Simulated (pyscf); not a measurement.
`[CH3][CH2][NH]` [doublet] → `[CH2]1[CH2][NH]1` + `[H]` [doublet], a ring closure with loss of a group (doublet surface; C–H broken, C–N formed). Optimised with ωB97X-D3(BJ)/def2-SVP in PySCF. MP2 and CC: frozen core, UHF for open shells. ΔMP2 is the change of the MP2 total energy from the triple- to the quadruple-zeta basis. Energies in kcal/mol from the reactant's lowest minimum found.

Small-basis levels: PySCF, no dispersion term, spherical d functions. AM1 to PM7: differences of heats of formation from MOPAC, which are fitted to 298 K values and so differ in kind from electronic energies by zero-point and thermal terms. GFN2-xTB: tblite. Open shells are spin-unrestricted. 

```csv
level,barrier,reaction energy
HF/STO-3G,115.2,+87.2
HF/3-21G,89.7,+69.0
PBE/6-31G*,56.4,+48.4
B3LYP/STO-3G,89.8,+81.3
B3LYP/3-21G,71.5,+65.8
B3LYP/LANL2DZ,___,+65.3
B3LYP/6-31G*,64.5,+54.9
M06-2X/6-31G*,62.6,+47.4
B3LYP/6-311+G**,___,+54.8
GFN2-xTB,43.0,+21.4
PM3,66.5,+64.6
PM7,72.0,+58.4
CCSD(T)/def2-TZVPP + ΔMP2(QZVPP),___,+50.6
```

Problem. Fill in the missing entries.

Solution. 
- B3LYP/LANL2DZ, barrier: 72.5
- B3LYP/6-311+G**, barrier: 64.1
- CCSD(T)/def2-TZVPP + ΔMP2(QZVPP), barrier: 63.0

Against the last row the barrier runs from -20.0 (GFN2-xTB) to +52.3 kcal/mol (HF/STO-3G). CCSD(T)/def2-TZVPP + ΔMP2(QZVPP) has limits of its own. The same reactants have a lower exit, to H₂C=NH + CH₃• (barrier +29.6 kcal/mol at ωB97M-D3(BJ)/def2-TZVP, against +64.1 kcal/mol here). H₃C–CH₂–NH• lies 8.9 kcal/mol over its isomer H₃C–CH•–NH₂ (electronic energy, ωB97M-D3(BJ)/def2-TZVP). cyclic C₂H₅N (SMILES C1CN1) lies 19.0 kcal/mol over its isomer H₃C–CH=NH (electronic energy, ωB97M-D3(BJ)/def2-TZVP). One saddle was located; it need not be the lowest between these sides. The CCSD(T) − MP2 part came from the unnamed code, without density fitting, on the same reference.
